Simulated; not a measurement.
`CCC(C)Cl` → `CCCCl` + `[CH2]` (triplet)  (formal loss of a carbene)

Isolated molecules relaxed with PBE0-D4/def2-TZVP; ΔE leaves out vibrations. CCSD(T)/CBS is the MP2 limit (def2-TZVPP, def2-QZVPP) plus CCSD(T) − MP2 in def2-TZVPP, frozen cores. This one scheme is used for every species. DFT in def2-TZVPP. B3LYP here is the variant with VWN-RPA as its local correlation; programs differ in this. HSE06 is defined as in plane-wave codes. Triplets are unrestricted, without spin–orbit coupling. One conformer a species, not always the lowest.

```csv
level,ΔE (kJ/mol),difference from CCSD(T)/CBS
LDA (SPW92),522.8,74.0
PBE-D4,451.7,2.9
revPBE-D4,439.5,-9.3
BLYP-D4,437.6,-11.2
r2SCAN-D4,424.8,-24.0
B97M-V,448.5,-0.3
PBE0-D4,443.5,-5.3
B3LYP-D4,437.9,-10.9
r2SCANh-D4,423.1,-25.7
r2SCAN0-D4,420.8,-28.0
HSE06-D4,443.7,-5.1
BHLYP-D4,426.8,-22.0
ωB97X-V,457.2,8.4
ωB97M-V,449.8,1.0
PBE-QIDH,443.5,-5.3
PBE,443.9,-4.9
revPBE,415.8,-33.0
BLYP,420.6,-28.2
r2SCAN,422.6,-26.2
PBE0,436.8,-12.0
B3LYP,425.5,-23.3
r2SCANh,420.8,-28.0
r2SCAN0,418.3,-30.5
HSE06,437.4,-11.4
BHLYP,417.9,-30.9
CAM-B3LYP,436.3,-12.5
LC-ωPBE,433.1,-15.7
RPA@PBE/def2-TZVPP,430.0,-18.8
HF/def2-SVP,304.5,-144.3
MP2/def2-SVP,444.6,-4.2
CCSD/def2-SVP,424.9,-23.9
CCSD(T)/def2-SVP,434.2,-14.6
HF/def2-TZVPP,295.4,-153.4
MP2/def2-TZVPP,451.8,3.0
CCSD/def2-TZVPP,424.8,-24.0
CCSD(T)/def2-TZVPP,437.1,-11.7
SCS-MP2/def2-QZVPP,458.2,9.4
HF/CBS(def2),295.3,-153.5
MP2/CBS(def2),463.4,14.6
CCSD/CBS(def2),436.5,-12.3
CCSD(T)/CBS,448.8,0
```

Largest T1 diagnostic among the species: 0.011.

From PBE to PBE0 (25 % exact exchange), in def2-TZVPP and without D4, ΔE moves by −7.1 kJ/mol. Leaving LDA and LC-ωPBE aside and taking each functional with its dispersion term where it has one, the values spread over 36.5 kJ/mol, from r2SCAN0-D4 to ωB97X-V. LDA lies +79.0 kJ/mol from PBE without D4.

CCSD(T)/CBS has its own doubt, a few kJ/mol and more with outer-core shells, so smaller differences from it don't rank the levels.

Wall times of runs on species here (3 to 14 atoms): BLYP-D4/def2-TZVPP single point (3 runs), 0.45 to 3 s each on 2 to 4 threads; BHLYP-D4/def2-TZVPP single point (3 runs), 0.41 to 4.1 s each on 2 to 4 threads; CCSD(T)/def2-SVP single point (3 runs), 0.46 to 7 s each on 2 to 4 threads; CCSD(T)/def2-QZVPP single point, 5.5 s on 2 threads; wB97M-V/def2-TZVPP single point (3 runs), 1.6 to 17 s each on 2 to 4 threads; CCSD(T)/def2-TZVPP single point (3 runs), 1 s to 7.6 min each on 2 to 4 threads. They ran on various AMD EPYC and Arm Neoverse processors. The hosts were shared, so the times are rough. The program was a development build.
